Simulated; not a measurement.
Calculated with an electronic-structure code (gas phase, PBE0-D4/def2-TZVP geometries, no zero-point term in ΔE). CCSD(T)/CBS adds triple-zeta CCSD(T) − MP2 to the extrapolated MP2 energy (def2 sets, frozen cores). This one scheme is used for every species. DFT in def2-TZVPP. B3LYP here is the variant with VWN-RPA as its local correlation; programs differ in this. One conformer a species, not always the lowest.

Reaction (formal exchange of groups at a C–C bond): `CCCC=O` + `C#CC` → `CC#CCCC` + `C=O`

```json
{"level": "PBE0-D4", "ΔE (kJ/mol)": "15.8", "difference from CCSD(T)/CBS": "-1.7"}
{"level": "B3LYP-D4", "ΔE (kJ/mol)": "15.9", "difference from CCSD(T)/CBS": "-1.6"}
{"level": "ωB97X-V", "ΔE (kJ/mol)": "18.6", "difference from CCSD(T)/CBS": "1.1"}
{"level": "B2PLYP", "ΔE (kJ/mol)": "16.4", "difference from CCSD(T)/CBS": "-1.1"}
{"level": "r2SCAN", "ΔE (kJ/mol)": "21.1", "difference from CCSD(T)/CBS": "3.6"}
{"level": "HF/def2-TZVPP", "ΔE (kJ/mol)": "16.6", "difference from CCSD(T)/CBS": "-0.9"}
{"level": "CCSD/def2-TZVPP", "ΔE (kJ/mol)": "16.4", "difference from CCSD(T)/CBS": "-1.1"}
{"level": "SCS-MP2/def2-QZVPP", "ΔE (kJ/mol)": "13.2", "difference from CCSD(T)/CBS": "-4.3"}
{"level": "HF/CBS(def2)", "ΔE (kJ/mol)": "16.4", "difference from CCSD(T)/CBS": "-1.1"}
{"level": "CCSD/CBS(def2)", "ΔE (kJ/mol)": "17.3", "difference from CCSD(T)/CBS": "-0.2"}
{"level": "CCSD(T)/CBS", "ΔE (kJ/mol)": "17.5", "difference from CCSD(T)/CBS": "0"}
```

Largest T1 diagnostic among the species: 0.015.

CCSD(T)/CBS has its own doubt, a few kJ/mol and more with outer-core shells, so smaller differences from it don't rank the levels.

Wall-clock times of runs on species here (4 to 16 atoms): PBE0-D4/def2-TZVPP single point (4 runs), 0.35 to 6 s each on 2 to 4 threads, plus one NVIDIA H100 GPU for one of the runs; PBE0-D4/def2-TZVP vibrational analysis (3 runs), 4 s to 1.9 min each on 2 to 4 threads, plus one NVIDIA H100 GPU for one of the runs. They ran on various AMD EPYC, Arm Neoverse and Intel Xeon processors (where recorded). Some hosts and some GPUs were shared, so the times are rough. The program was a development build.
